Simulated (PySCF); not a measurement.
Z-matrix (Å, degrees):
```
F
```
Charge 0, spin multiplicity 2.

What is the computed total energy, dipole moment and highest occupied spin orbital (B3LYP-D3(BJ)/def2-TZVP in PySCF)?


```
Item                                Result
-----------------------------  -----------
total energy                   -99.7702 Ha
dipole moment                       0.00 D
highest occupied spin orbital    -12.17 eV
```
